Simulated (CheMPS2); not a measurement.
# DMRG/STO-3G run of [AlH4]− (SMILES [H][Al-]([H])([H])[H]), part 2 of 2

CheMPS2 1.8.12.

## Step 3: Doublet neutral AlH4: the energy at DMRG/STO-3G

integrals.py reads:

```python
from pyscf import ao2mo, cc, dft, gto, mcscf, mp, scf
from pyscf.tools import fcidump

geom = "mol.xyz"
mol = gto.M(
    atom=geom,
    basis="sto-3g",
    spin=1,
    verbose=3,
    max_memory=2000,
)
print("nao: %d" % (mol.nao))
mf = scf.ROHF(mol)
mf.conv_tol = 1e-10
mf.max_cycle = 200
mf.kernel()
if not mf.converged:
    mf = mf.newton().run(mf.mo_coeff, mf.mo_occ)
print("reference energy: %.10f" % (mf.e_tot))
# single-reference ladder for comparison
ref = scf.UHF(mol).run(mf.make_rdm1(), conv_tol=1e-10)
pt = mp.MP2(ref, frozen=5).run()
mycc = cc.CCSD(ref, frozen=5)
mycc.max_cycle = 150
mycc.kernel()
print(f"MP2 total energy: {pt.e_tot:.10f}")
if mycc.converged:
    print(f"CCSD total energy: {mycc.e_tot:.10f}")
    print(f"E(CCSD(T)): {mycc.e_tot + mycc.ccsd_t():.10f}")
# a few density functionals on the same geometry and basis
ks = dft.UKS(mol, xc="pbe0").set(conv_tol=1e-9, verbose=3).run(mf.make_rdm1())
if ks.converged:
    print(f"E(PBE0): {ks.e_tot:.8f}")
ks = dft.UKS(mol, xc="r2scan").set(conv_tol=1e-9, verbose=3).run(mf.make_rdm1())
if ks.converged:
    print(f"E(r2SCAN): {ks.e_tot:.8f}")
ks = dft.UKS(mol, xc="pbe").set(conv_tol=1e-9, verbose=3).run(mf.make_rdm1())
if ks.converged:
    print(f"E(PBE): {ks.e_tot:.8f}")
# CCSD natural orbitals
occ_no, mo = mcscf.addons.make_natural_orbitals(cc.CCSD(mf.to_uhf(), frozen=5).run())
mf.mo_coeff = mo
# FCIDUMP for the DMRG program
cas = mcscf.CASCI(mf, 8, 7)
h1, ecore = cas.get_h1eff()
fcidump.from_integrals("FCIDUMP", h1, cas.get_h2eff(), 8, 7, nuc=ecore, ms=1)
# exact diagonalisation in the same space
ci = mcscf.CASCI(mf, 8, (4, 3))
ci.fix_spin_(ss=0.75)
ci.fcisolver.conv_tol = 1e-10
ci.fcisolver.max_cycle = 200
ci.kernel()
print("E(FCI): %.10f" % (ci.e_tot))
```

dmrg.input reads:

```
FCIDUMP = FCIDUMP
GROUP = 0
MULTIPLICITY = 2
NELECTRONS = 7
IRREP = 0
EXCITATION = 0
SWEEP_STATES = 50, 75, 100, 100
SWEEP_ENERGY_CONV = 1e-04, 1e-04, 1e-04, 1e-06
SWEEP_MAX_SWEEPS = 3, 2, 4, 6
SWEEP_NOISE_PREFAC = 0.05, 0.05, 0.005, 0.0
SWEEP_DVDSON_RTOL = 1e-04, 1e-04, 1e-04, 1e-05
NOCC = 0
NACT = 8
NVIR = 0
MOLCAS_FIEDLER = TRUE
PRINT_CORR = TRUE
TMP_FOLDER = .
```

Started as:

```bash
$ python integrals.py && chemps2 --file=dmrg.input
```

What it wrote:

```text
$ python integrals.py
nao: 13
converged SCF energy = -241.124814540498
reference energy: -241.1248145405
converged SCF energy = -241.127062309923  <S^2> = 0.76158566  2S+1 = 2.0115523
E(UMP2) = -241.167222843379  E_corr = -0.0401605334566919
E(SCS-UMP2) = -241.174541671432  E_corr = -0.0474793615090539
E(UCCSD) = -241.1908642594142  E_corr = -0.06380194949144291
MP2 total energy: -241.1672228434
CCSD total energy: -241.1908642594
UCCSD(T) correction = -0.000776966875831695
E(CCSD(T)): -241.1916412263
SCF not converged.
SCF energy = -241.583949650224 after 50 cycles  <S^2> = 0.75714965  2S+1 = 2.0071369

WARN: HOMO -0.148618198546799 >= LUMO -0.148460411854618

WARN: HOMO -0.160787765033736 >= LUMO -0.160244354736027

converged SCF energy = -241.6918892305  <S^2> = 0.75625339  2S+1 = 2.0062436
E(r2SCAN): -241.69188923

WARN: HOMO -0.134712886743469 >= LUMO -0.134566742618032

SCF not converged.
SCF energy = -241.566877753013 after 50 cycles  <S^2> = 0.75255285  2S+1 = 2.0025512
E(UCCSD) = -241.1908733902842  E_corr = -0.0660588497863862
CASCI E = -241.192226104178  E(CI) = -9.03023516087725  S^2 = 0.7500000
E(FCI): -241.1922261042

$ chemps2 --file=dmrg.input

Running chemps2 version 1.8.12 () with the following options:

   FCIDUMP            = FCIDUMP
   GROUP              = c1
   MULTIPLICITY       = 2
   NELECTRONS         = 7
   IRREP              = A
   EXCITATION         = 0
   SWEEP_STATES       = [ 50 ; 75 ; 100 ; 100 ]
   SWEEP_ENERGY_CONV  = [ 0.0001 ; 0.0001 ; 0.0001 ; 1e-06 ]
   SWEEP_MAX_SWEEPS   = [ 3 ; 2 ; 4 ; 6 ]
   SWEEP_NOISE_PREFAC = [ 0.05 ; 0.05 ; 0.005 ; 0 ]
   SWEEP_DVDSON_RTOL  = [ 0.0001 ; 0.0001 ; 0.0001 ; 1e-05 ]
   NOCC               = [ 0 ]
   NACT               = [ 8 ]
   NVIR               = [ 0 ]
   MOLCAS_2RDM        =
   MOLCAS_3RDM        =
   MOLCAS_F4RDM       =
   MOLCAS_FOCK        =
   MOLCAS_FIEDLER     = TRUE
   MOLCAS_MPS         = FALSE
   MOLCAS_STATE_AVG   = FALSE
   PRINT_CORR         = TRUE
   TMP_FOLDER         = .

CheMPS2::Hamiltonian : Reading FCIDUMP file FCIDUMP
CheMPS2::Hamiltonian : Finished reading FCIDUMP file FCIDUMP
   EdmistonRuedenberg::FiedlerGlobal : Cost function at start = 29.0217090474116
   EdmistonRuedenberg::FiedlerGlobal : Cost function at end   = 22.3393186081055
   EdmistonRuedenberg::FiedlerGlobal : Reordering = [ 6, 5, 1, 2, 4, 0, 3, 7 ].

   CheMPS2: a spin-adapted implementation of DMRG for ab initio quantum chemistry

   Stats: nIt(DAVIDSON) = 22
Energy at sites (6, 7) is -239.482755814719
   Stats: nIt(DAVIDSON) = 21
Energy at sites (5, 6) is -240.382448540164
   Stats: nIt(DAVIDSON) = 16
Energy at sites (4, 5) is -240.838210670402
   Stats: nIt(DAVIDSON) = 15
Energy at sites (3, 4) is -241.191706128209
   Stats: nIt(DAVIDSON) = 2
Energy at sites (2, 3) is -241.191703501959
   Stats: nIt(DAVIDSON) = 1
Energy at sites (1, 2) is -241.191703501959
******************************************************************
***  Information on left sweep 0 of instruction 0:
***     Elapsed wall time        = 1.337307 seconds
***     Minimum energy           = -241.191706128209
***     Maximum discarded weight = 0
******************************************************************
   Stats: nIt(DAVIDSON) = 1
Energy at sites (0, 1) is -241.191703501959
   Stats: nIt(DAVIDSON) = 1
Energy at sites (1, 2) is -241.191703501959
   Stats: nIt(DAVIDSON) = 1
Energy at sites (2, 3) is -241.191703501959
   Stats: nIt(DAVIDSON) = 4
Energy at sites (3, 4) is -241.191706154598
   Stats: nIt(DAVIDSON) = 2
Energy at sites (4, 5) is -241.191702799382
   Stats: nIt(DAVIDSON) = 2
Energy at sites (5, 6) is -241.191700449112
******************************************************************
***  Information on right sweep 0 of instruction 0:
***     Elapsed wall time        = 0.315984 seconds
***     Minimum energy           = -241.191706154598
***     Maximum discarded weight = 1.63934606097317e-06
***     Energy difference with respect to previous leftright sweep = 241.191700449112
******************************************************************
[... 6 site updates ...]
******************************************************************
***  Information on left sweep 1 of instruction 0:
***     Elapsed wall time        = 0.416866 seconds
***     Minimum energy           = -241.191703769212
***     Maximum discarded weight = 1.60684189364841e-06
******************************************************************
[... 6 site updates ...]
******************************************************************
***  Information on right sweep 1 of instruction 0:
***     Elapsed wall time        = 0.326972 seconds
***     Minimum energy           = -241.191704480595
***     Maximum discarded weight = 1.52103475942987e-06
***     Energy difference with respect to previous leftright sweep = 9.32490308969136e-07
******************************************************************
***  Information on completed instruction 0:
***     The reduced virtual dimension DSU(2)               = 50
***     The total number of reduced MPS variables          = 2200
***     Minimum energy encountered during all instructions = -241.191706154598
***     Minimum energy encountered during the last sweep   = -241.191704480595
***     Maximum discarded weight during the last sweep     = 1.52103475942987e-06
******************************************************************
[... 6 site updates ...]
******************************************************************
***  Information on left sweep 0 of instruction 1:
***     Elapsed wall time        = 0.326197 seconds
***     Minimum energy           = -241.191706889622
***     Maximum discarded weight = 7.32457036679734e-08
******************************************************************
[... 6 site updates ...]
******************************************************************
***  Information on right sweep 0 of instruction 1:
***     Elapsed wall time        = 0.251617 seconds
***     Minimum energy           = -241.191706915418
***     Maximum discarded weight = 7.1956669728273e-08
***     Energy difference with respect to previous leftright sweep = 5.35978912807877e-06
******************************************************************
***  Information on completed instruction 1:
***     The reduced virtual dimension DSU(2)               = 75
***     The total number of reduced MPS variables          = 3183
***     Minimum energy encountered during all instructions = -241.191706915418
***     Minimum energy encountered during the last sweep   = -241.191706915418
***     Maximum discarded weight during the last sweep     = 7.1956669728273e-08
******************************************************************
[... 6 site updates ...]
******************************************************************
***  Information on left sweep 0 of instruction 2:
***     Elapsed wall time        = 0.248329 seconds
***     Minimum energy           = -241.191706935222
***     Maximum discarded weight = 3.36269961132966e-10
******************************************************************
[... 6 site updates ...]
******************************************************************
***  Information on right sweep 0 of instruction 2:
***     Elapsed wall time        = 0.177472 seconds
***     Minimum energy           = -241.191706934322
***     Maximum discarded weight = 2.68619245187024e-23
***     Energy difference with respect to previous leftright sweep = 1.92930201592389e-07
******************************************************************
***  Information on completed instruction 2:
***     The reduced virtual dimension DSU(2)               = 100
***     The total number of reduced MPS variables          = 4087
***     Minimum energy encountered during all instructions = -241.191706935222
***     Minimum energy encountered during the last sweep   = -241.191706934322
***     Maximum discarded weight during the last sweep     = 2.68619245187024e-23
******************************************************************
[... 6 site updates ...]
******************************************************************
***  Information on left sweep 0 of instruction 3:
***     Elapsed wall time        = 1.644884 seconds
***     Minimum energy           = -241.19222609441
***     Maximum discarded weight = 6.13544858817441e-11
******************************************************************
[... 6 site updates ...]
******************************************************************
***  Information on right sweep 0 of instruction 3:
***     Elapsed wall time        = 0.124609 seconds
***     Minimum energy           = -241.192226094477
***     Maximum discarded weight = 6.63020131783854e-11
***     Energy difference with respect to previous leftright sweep = 0.000519159972867556
******************************************************************
[... 6 site updates ...]
******************************************************************
***  Information on left sweep 1 of instruction 3:
***     Elapsed wall time        = 0.125304 seconds
***     Minimum energy           = -241.192226094533
***     Maximum discarded weight = 7.15022817867024e-11
******************************************************************
[... 6 site updates ...]
******************************************************************
***  Information on right sweep 1 of instruction 3:
***     Elapsed wall time        = 0.12744 seconds
***     Minimum energy           = -241.192226094585
***     Maximum discarded weight = 7.17015577418306e-11
***     Energy difference with respect to previous leftright sweep = 1.09366737888195e-10
******************************************************************
***  Information on completed instruction 3:
***     The reduced virtual dimension DSU(2)               = 100
***     The total number of reduced MPS variables          = 4069
***     Minimum energy encountered during all instructions = -241.192226094585
***     Minimum energy encountered during the last sweep   = -241.192226094585
***     Maximum discarded weight during the last sweep     = 7.17015577418306e-11
******************************************************************
********************************************
***  2-RDM and Correlations calculation  ***
********************************************
   N(N-1)                     = 42
   Double trace of DMRG 2-RDM = 42
   Econst + 0.5 * trace(2DM-A * Ham) = -241.192226094404
   NOON of irrep A = [ 1.969851790258 , 1.95735758190445 , 1.94429688899971 , 1.010767370877 , 0.0515775371306297 , 0.0280036230311041 , 0.0264041543583727 , 0.0117410534407274 ].
   Single-orbital entropies (Hamiltonian index order is used!) = [ 0.153031648795842 , 0.19800642522364 , 0.24615533163659 , 0.827885420380921 , 0.217395204291827 , 0.13617902878486 , 0.124560483980692 , 0.0733407859681168 ].
   Idistance(0) = 0.907253265101574
   Idistance(1) = 2.18926364922011
   Idistance(2) = 6.52682565798909
***************************************************
***  Timing information 2-RDM and Correlations  ***
***************************************************
***     Elapsed wall time        = 0.10978 seconds
***************************************************
--------------------------------------------------------
Spin correlation function = 4 * ( < S_i^z S_j^z > - < S_i^z > * < S_j^z > )
Hamiltonian index order is used!

   Columns 1 to 8

    0.023482   -0.006451   -0.005465   -0.006016   -0.001946    0.001327    0.001200    0.002005
   -0.006451    0.024267   -0.008202   -0.001030    0.001157    0.000019   -0.001840    0.000022
   -0.005465   -0.008202    0.029825   -0.000700    0.001333   -0.002597   -0.000051    0.000095
   -0.006016   -0.001030   -0.000700    0.965849   -0.003700   -0.000449   -0.000395   -0.005450
   -0.001946    0.001157    0.001333   -0.003700    0.031768   -0.009189   -0.009492   -0.000832
    0.001327    0.000019   -0.002597   -0.000449   -0.009189    0.018587   -0.002741   -0.000148
    0.001200   -0.001840   -0.000051   -0.000395   -0.009492   -0.002741    0.015410   -0.000303
    0.002005    0.000022    0.000095   -0.005450   -0.000832   -0.000148   -0.000303    0.010495

--------------------------------------------------------
Spin-flip correlation function = < S_i^+ S_j^- > + < S_i^- S_j^+ >
Hamiltonian index order is used!

   Columns 1 to 8

    0.023482   -0.006451   -0.005465   -0.006016   -0.001946    0.001327    0.001200    0.002005
   -0.006451    0.024267   -0.008202   -0.001030    0.001157    0.000019   -0.001840    0.000022
   -0.005465   -0.008202    0.029825   -0.000700    0.001333   -0.002597   -0.000051    0.000095
   -0.006016   -0.001030   -0.000700    0.965849   -0.003700   -0.000449   -0.000395   -0.005450
   -0.001946    0.001157    0.001333   -0.003700    0.031768   -0.009189   -0.009492   -0.000832
    0.001327    0.000019   -0.002597   -0.000449   -0.009189    0.018587   -0.002741   -0.000148
    0.001200   -0.001840   -0.000051   -0.000395   -0.009492   -0.002741    0.015410   -0.000303
    0.002005    0.000022    0.000095   -0.005450   -0.000832   -0.000148   -0.000303    0.010495

--------------------------------------------------------
Density correlation function = < n_i n_j > - < n_i > * < n_j >
Hamiltonian index order is used!

   Columns 1 to 8

    0.038123    0.007055    0.006557   -0.001317   -0.020065   -0.009799   -0.010402   -0.010151
    0.007055    0.071915    0.007669   -0.012160   -0.031624   -0.009966   -0.030739   -0.002150
    0.006557    0.007669    0.099145   -0.027003   -0.040113   -0.033203   -0.009498   -0.003553
   -0.001317   -0.012160   -0.027003    0.033328    0.003441    0.003186    0.000923   -0.000398
   -0.020065   -0.031624   -0.040113    0.003441    0.068146    0.009341    0.009673    0.001202
   -0.009799   -0.009966   -0.033203    0.003186    0.009341    0.037345    0.002729    0.000368
   -0.010402   -0.030739   -0.009498    0.000923    0.009673    0.002729    0.036917    0.000398
   -0.010151   -0.002150   -0.003553   -0.000398    0.001202    0.000368    0.000398    0.014285

--------------------------------------------------------
Singlet diradical correlation function = < d_i,up d_j,down > + < d_i,down d_j,up > - < d_i,up > * < d_j,down > - < d_i,down > * < d_j,up >
Hamiltonian index order is used!

   Columns 1 to 8

   -0.000276    0.006594    0.005959    0.001868    0.007977    0.002649    0.002750    0.002152
    0.006594   -0.000294    0.007992   -0.004178    0.004503    0.002999    0.006852    0.000556
    0.005959    0.007992   -0.000445   -0.006859    0.004126    0.008344    0.002237    0.000691
    0.001868   -0.004178   -0.006859   -0.466432   -0.001955   -0.002428   -0.001170    0.001970
    0.007977    0.004503    0.004126   -0.001955   -0.000505    0.009134    0.009434    0.000952
    0.002649    0.002999    0.008344   -0.002428    0.009134   -0.000173    0.002656    0.000271
    0.002750    0.006852    0.002237   -0.001170    0.009434    0.002656   -0.000119    0.000351
    0.002152    0.000556    0.000691    0.001970    0.000952    0.000271    0.000351   -0.000055

--------------------------------------------------------
Two-orbital mutual information = 0.5 * ( s1(i) + s1(j) - s2(i,j) ) * ( 1 - delta(i,j) )
Hamiltonian index order is used!

   Columns 1 to 8

    0           0.012237    0.009342    0.002861    0.027510    0.011592    0.012821    0.015867
    0.012237    0           0.017459    0.026970    0.034623    0.009196    0.044307    0.001609
    0.009342    0.017459    0           0.053444    0.041707    0.046885    0.007443    0.002979
    0.002861    0.026970    0.053444    0           0.012596    0.005867    0.002678    0.005520
    0.027510    0.034623    0.041707    0.012596    0           0.019774    0.021700    0.001304
    0.011592    0.009196    0.046885    0.005867    0.019774    0           0.004503    0.000321
    0.012821    0.044307    0.007443    0.002678    0.021700    0.004503    0           0.000512
    0.015867    0.001609    0.002979    0.005520    0.001304    0.000321    0.000512    0

--------------------------------------------------------
```

Run time: 26 s. Hardware: 1 thread of AMD EPYC 7R43 (Zen 3), shared host; peak memory 0.18 GiB.

## Step 4: Results

What follows sums up all 2 parts.

Level: DMRG/STO-3G, 5 core orbitals frozen.

| quantity | value |
| --- | --- |
| run 1, DMRG/STO-3G: total energy | -241.20735 Eh |
| run 1, DMRG/STO-3G: T1 diagnostic of the CCSD step | 0.009 |
| doublet neutral AlH4: total energy | -241.19223 Eh |
| vertical detachment energy (to the doublet neutral) | 0.411 eV |

What this shows: The vertical ionisation energy comes to 0.41 eV (9.5 kcal/mol). In a minimal basis such a difference can be off by several eV, whatever the method.
